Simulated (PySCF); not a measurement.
PySCF input (HF/def2-TZVPD):

```python
from pyscf import gto, scf, dft

mol = gto.M(
    atom='''
    C     1.17148061   -0.30103000   -0.02185938
    C     0.00707414    0.65997832   -0.12802736
    N    -1.27918118   -0.05648449    0.03431982
    H     2.13081144    0.22925184    0.07838298
    H     1.10795195   -1.02382691    0.85462919
    H     1.26619138   -0.95524367   -0.90428970
    H     0.08038441    1.35802371    0.72559417
    H    -1.20429109   -0.82735961    0.73657031
    H    -1.49810838   -0.53914382   -0.83180536
    ''',
    basis='def2-tzvpd',
    charge=-1,
    spin=0,
    verbose=4,
)

mf = scf.RHF(mol).density_fit(auxbasis='def2-universal-jkfit')
mf.conv_tol = 1e-9
mf.max_cycle = 100
mf.max_memory = 1500
mf.kernel()
if not mf.converged:
    mf = mf.newton()
    mf.kernel(mf.make_rdm1())
mf.analyze()
```

Output:

```
PySCF version 2.14.0

[INPUT] verbose = 4
[INPUT] num. atoms = 9
[INPUT] num. electrons = 26
[INPUT] charge = -1
[INPUT] spin (= nelec alpha-beta = 2S) = 0
[INPUT] symmetry False subgroup None
[INPUT] Mole.unit = angstrom
[INPUT] Symbol           X                Y                Z      unit          X                Y                Z       unit  Magmom
[INPUT]  1 C      1.171480610000  -0.301030000000  -0.021859380000 AA    2.213777513138  -0.568864255278  -0.041308241453 Bohr   0.0
[INPUT]  2 C      0.007074140000   0.659978320000  -0.128027360000 AA    0.013368187167   1.247178272951  -0.241936646851 Bohr   0.0
[INPUT]  3 N     -1.279181180000  -0.056484490000   0.034319820000 AA   -2.417302093898  -0.106740216386   0.064855060444 Bohr   0.0
[INPUT]  4 H      2.130811440000   0.229251840000   0.078382980000 AA    4.026650044690   0.433223191153   0.148122365027 Bohr   0.0
[INPUT]  5 H      1.107951950000  -1.023826910000   0.854629190000 AA    2.093725744678  -1.934752458860   1.615015107159 Bohr   0.0
[INPUT]  6 H      1.266191380000  -0.955243670000  -0.904289700000 AA    2.392754929485  -1.805148918524  -1.708859870265 Bohr   0.0
[INPUT]  7 H      0.080384410000   1.358023710000   0.725594170000 AA    0.151904519585   2.566292882566   1.371174258881 Bohr   0.0
[INPUT]  8 H     -1.204291090000  -0.827359610000   0.736570310000 AA   -2.275780334354  -1.563483069427   1.391916157386 Bohr   0.0
[INPUT]  9 H     -1.498108380000  -0.539143820000  -0.831805360000 AA   -2.831014543116  -1.018834161552  -1.571884319345 Bohr   0.0

nuclear repulsion = 75.2785661800754
number of shells = 69
number of NR pGTOs = 222
number of NR cGTOs = 165
basis = def2-tzvpd
ecp = {}

******** <class 'pyscf.df.df_jk.DFRHF'> ********
method = DFRHF
initial guess = minao
damping factor = 0
level_shift factor = 0
DIIS = <class 'pyscf.scf.diis.CDIIS'>
diis_start_cycle = 1
diis_space = 8
diis_damp = 0
SCF conv_tol = 1e-09
SCF conv_tol_grad = None
SCF max_cycles = 100
direct_scf = False
Set gradient conv threshold to 3.16228e-05
Initial guess from minao.
******** <class 'pyscf.df.df.DF'> ********
auxbasis = def2-universal-jkfit
init E= -133.721817276496
  HOMO = -0.12901817288877  LUMO = 0.0598991488655908  gap/eV = 5.14070
cycle= 1 E= -133.551971087007  delta_E= 0.17  |g|= 0.404  |ddm|= 2.61
  HOMO = 0.0429378238425855  LUMO = 0.218718862748737  gap/eV = 4.78325
cycle= 2 E= -133.595213091454  delta_E= -0.0432  |g|= 0.222  |ddm|= 5.29
  HOMO = -0.032680398089866  LUMO = 0.220341299737235  gap/eV = 6.88507
cycle= 3 E= -133.607966326979  delta_E= -0.0128  |g|= 0.051  |ddm|= 1.48
  HOMO = -0.0285415510118838  LUMO = 0.220859038894503  gap/eV = 6.78654
cycle= 4 E= -133.609174880057  delta_E= -0.00121  |g|= 0.0111  |ddm|= 0.808
  HOMO = -0.0282096212513565  LUMO = 0.220103715487525  gap/eV = 6.75695
cycle= 5 E= -133.609309206135  delta_E= -0.000134  |g|= 0.00467  |ddm|= 0.313
  HOMO = -0.0283485687109888  LUMO = 0.219953669671604  gap/eV = 6.75665
cycle= 6 E= -133.609337112385  delta_E= -2.79e-05  |g|= 0.00213  |ddm|= 0.195
  HOMO = -0.0281747924704874  LUMO = 0.219894180970144  gap/eV = 6.75030
cycle= 7 E= -133.609345019548  delta_E= -7.91e-06  |g|= 0.000913  |ddm|= 0.143
  HOMO = -0.0282913790823613  LUMO = 0.219854476110129  gap/eV = 6.75239
[...]
cycle= 12 E= -133.609346606206  delta_E= -3.12e-10  |g|= 4.79e-06  |ddm|= 0.00109
  HOMO = -0.0282931154099728  LUMO = 0.219849917025172  gap/eV = 6.75232
Extra cycle  E= -133.609346606228  delta_E= -2.13e-11  |g|= 3.01e-06  |ddm|= 0.00019
converged SCF energy = -133.609346606228
**** SCF Summaries ****
Total Energy =                        -133.609346606227746
Nuclear Repulsion Energy =              75.278566180075430
One-electron Energy =                 -334.871322546108104
Two-electron Energy =                  125.983409759804942
Two-electron Coulomb Energy =          145.224201894987004
DFT Exchange-Correlation Energy =      -19.240792135182062
HOMO-LUMO gap [eV] =                     6.752315843766111
**** MO energy ****
MO #1   energy= -15.3287277417923  occ= 2
MO #2   energy= -11.0133954877323  occ= 2
MO #3   energy= -10.9604964602929  occ= 2
MO #4   energy= -0.935356621777167 occ= 2
MO #5   energy= -0.752626265976794 occ= 2
MO #6   energy= -0.556603999589903 occ= 2
MO #7   energy= -0.417883914148071 occ= 2
MO #8   energy= -0.369147753033246 occ= 2
MO #9   energy= -0.333166311944603 occ= 2
MO #10  energy= -0.326501381888019 occ= 2
MO #11  energy= -0.262868900976876 occ= 2
MO #12  energy= -0.167168251014758 occ= 2
MO #13  energy= -0.0282931154099728 occ= 2
MO #14  energy= 0.219849917025172  occ= 0
MO #15  energy= 0.254557719921418  occ= 0
MO #16  energy= 0.262029004696317  occ= 0
MO #17  energy= 0.287355774976725  occ= 0
MO #18  energy= 0.306070367648259  occ= 0
MO #19  energy= 0.333634396456121  occ= 0
MO #20  energy= 0.344653237560594  occ= 0
MO #21  energy= 0.347776790695744  occ= 0
MO #22  energy= 0.356270826802838  occ= 0
MO #23  energy= 0.390767710909292  occ= 0
MO #24  energy= 0.402838754263198  occ= 0
MO #25  energy= 0.410489259730884  occ= 0
MO #26  energy= 0.424610077825936  occ= 0
MO #27  energy= 0.438918702440952  occ= 0
MO #28  energy= 0.457118830691166  occ= 0
MO #29  energy= 0.459106514546286  occ= 0
MO #30  energy= 0.481983856761769  occ= 0
MO #31  energy= 0.499973186454695  occ= 0
MO #32  energy= 0.514920188479467  occ= 0
MO #33  energy= 0.523736487147478  occ= 0
MO #34  energy= 0.53678095841879   occ= 0
MO #35  energy= 0.556444130298248  occ= 0
MO #36  energy= 0.566019376757896  occ= 0
MO #37  energy= 0.569082965809855  occ= 0
MO #38  energy= 0.577950388153251  occ= 0
MO #39  energy= 0.586946656209894  occ= 0
MO #40  energy= 0.589901705859823  occ= 0
MO #41  energy= 0.605761910860501  occ= 0
MO #42  energy= 0.617149340796008  occ= 0
MO #43  energy= 0.62933173857362   occ= 0
MO #44  energy= 0.638554840877567  occ= 0
MO #45  energy= 0.657419623684603  occ= 0
MO #46  energy= 0.675397231372824  occ= 0
MO #47  energy= 0.683032193930715  occ= 0
MO #48  energy= 0.697045349502359  occ= 0
MO #49  energy= 0.698923093025121  occ= 0
MO #50  energy= 0.708709625479375  occ= 0
MO #51  energy= 0.717431222881552  occ= 0
MO #52  energy= 0.724179377612189  occ= 0
MO #53  energy= 0.751947914689002  occ= 0
MO #54  energy= 0.7898970636895    occ= 0
MO #55  energy= 0.818473228807725  occ= 0
MO #56  energy= 0.834836814684204  occ= 0
MO #57  energy= 0.866755412525509  occ= 0
MO #58  energy= 0.87927666851661   occ= 0
MO #59  energy= 0.899368568665415  occ= 0
MO #60  energy= 0.94197377241015   occ= 0
MO #61  energy= 0.964948788960394  occ= 0
MO #62  energy= 0.977889763789236  occ= 0
MO #63  energy= 0.996232283995187  occ= 0
MO #64  energy= 1.00944096839532   occ= 0
MO #65  energy= 1.041953862108     occ= 0
MO #66  energy= 1.05460128451105   occ= 0
MO #67  energy= 1.07343123173813   occ= 0
MO #68  energy= 1.0774461058214    occ= 0
MO #69  energy= 1.09679354156721   occ= 0
MO #70  energy= 1.11314794651933   occ= 0
MO #71  energy= 1.16045330685033   occ= 0
MO #72  energy= 1.17195479197724   occ= 0
MO #73  energy= 1.23145059935811   occ= 0
MO #74  energy= 1.25260336409742   occ= 0
MO #75  energy= 1.31507139222536   occ= 0
MO #76  energy= 1.32239276546702   occ= 0
MO #77  energy= 1.34919939363446   occ= 0
MO #78  energy= 1.4437057374326    occ= 0
MO #79  energy= 1.47970413832986   occ= 0
MO #80  energy= 1.56582133149978   occ= 0
MO #81  energy= 1.58288380171619   occ= 0
MO #82  energy= 1.64580434709835   occ= 0
MO #83  energy= 1.66728433900462   occ= 0
MO #84  energy= 1.72011710544432   occ= 0
MO #85  energy= 1.78143383775809   occ= 0
MO #86  energy= 1.88023031999267   occ= 0
MO #87  energy= 1.90373010882861   occ= 0
MO #88  energy= 1.97944515097156   occ= 0
MO #89  energy= 2.04485006492935   occ= 0
MO #90  energy= 2.10018471688581   occ= 0
MO #91  energy= 2.19906801722659   occ= 0
MO #92  energy= 2.22692699994877   occ= 0
MO #93  energy= 2.26389638934016   occ= 0
MO #94  energy= 2.27582760726713   occ= 0
MO #95  energy= 2.28521437342011   occ= 0
MO #96  energy= 2.30282785962587   occ= 0
MO #97  energy= 2.34988171098254   occ= 0
MO #98  energy= 2.36884814669944   occ= 0
MO #99  energy= 2.41863977210539   occ= 0
MO #100 energy= 2.48060152208821   occ= 0
MO #101 energy= 2.50888727826988   occ= 0
MO #102 energy= 2.59133009914538   occ= 0
MO #103 energy= 2.60725705182758   occ= 0
MO #104 energy= 2.67875895398994   occ= 0
MO #105 energy= 2.68204321986015   occ= 0
MO #106 energy= 2.72166466485449   occ= 0
MO #107 energy= 2.75530994661226   occ= 0
```
